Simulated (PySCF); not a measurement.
Level of theory: PBE-D3(BJ)/def2-TZVP // B3LYP-D3(BJ)/def2-TZVP (PySCF). Gas-phase values, no solvent. 

Reference species (SMILES): `C1C=CC1` (neutral, multiplicity 1).

```
Quantity          Value
-------------  --------
HOMO–LUMO gap   5.48 eV
LUMO           -0.57 eV
HOMO           -6.05 eV
dipole moment    0.19 D
```

Changed species: `C1CC1=C`.

**Question.** Give the shifts of the HOMO–LUMO gap, LUMO, HOMO and dipole moment.

**Answer.** the HOMO–LUMO gap falls by 0.06 eV, to 5.42 eV; the LUMO decreases by 0.30 eV, to -0.87 eV; the HOMO drops by 0.24 eV, to -6.29 eV; the dipole moment rises by 0.27 D, to 0.46 D.
